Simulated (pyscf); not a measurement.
Multi-bond step: `[BH2][CH3]` + `[FH]` -> `[BH2][CH2][F]` + `[H][H]`

Gas phase, singlet surface, charge 0. Bonds broken: C1–H7, B2–H6, F8–H9. Bonds formed: C1–F8, B2–H7, H6–H9. PySCF, gas phase, ωB97X-D3(BJ)/def2-SVP geometries.

Transition state (Å):

```xyz
9

C      0.5289    -0.2141    -0.0586
B      0.0438     0.9916     0.8287
H      0.9435     1.7136     1.2201
H     -0.1864    -0.9364    -0.4737
H      1.5651    -0.5782    -0.0982
H     -0.7860     1.5992     0.0970
H     -0.6390     0.4782     1.7155
F      0.5917     0.7986    -1.6678
H      0.0405     1.3939    -1.1322
```

One imaginary mode, 244i cm⁻¹; descent along it reached the two sides named.

```
bond   change  reactant side (Å)  saddle  product side
-----  ------  -----------------  ------  ------------
C1–H7  breaks              1.108   2.234         2.421
B2–H6  breaks              1.211   1.262         1.507
F8–H9  breaks              0.928   0.972           2.7
C1–F8   forms                2.8   1.902         1.396
B2–H7   forms              2.154   1.231         1.216
H6–H9   forms                2.9   1.495         0.805
```

Electronic energies relative to the separated reactants (kcal/mol):

```tsv
level	barrier	reaction energy	reverse barrier
ωB97X-D3(BJ)/def2-TZVP	53.6	+25.6	28.1
PBE/def2-TZVP	44.8	+24.8	20.0
r²SCAN/def2-TZVP	47.8	+25.1	22.8
B3LYP-D3(BJ)/def2-TZVP	50.8	+24.9	25.9
PBE0-D3(BJ)/def2-TZVP	50.4	+26.7	23.6
M06-2X/def2-TZVP	55.6	+25.2	30.4
ωB97M-D3(BJ)/def2-TZVP	51.8	+26.6	25.3
HF/def2-TZVP	66.5	+26.9	39.6
```

With ωB97M-D3(BJ)/def2-TZVP energies and thermal terms (ideal gas, 1 atm, RRHO with modes under 100 cm⁻¹ raised to 100, one conformer, R ln 2 for chiral ones without a mode under 150 cm⁻¹), in kcal/mol:

```json
[
 {"T (K)": "298", "ΔH‡": "50.8", "ΔG‡": "61.0", "ΔH": "+23.2", "ΔG": "+24.9"},
 {"T (K)": "600", "ΔH‡": "50.4", "ΔG‡": "71.7", "ΔH": "+23.6", "ΔG": "+26.5"},
 {"T (K)": "900", "ΔH‡": "50.6", "ΔG‡": "82.3", "ΔH": "+24.2", "ΔG": "+27.9"},
 {"T (K)": "1200", "ΔH‡": "51.0", "ΔG‡": "92.7", "ΔH": "+24.6", "ΔG": "+29.0"}
]
```

The same reactants have a lower exit, to H₃C–BH–F + H₂ (barrier +8.9 kcal/mol at ωB97M-D3(BJ)/def2-TZVP, against +51.8 kcal/mol here). H₂B–CH₂–F lies 60.4 kcal/mol over its isomer H₃C–BH–F (electronic energy, ωB97M-D3(BJ)/def2-TZVP). This is the saddle that the search found; another between the same sides may lie lower.
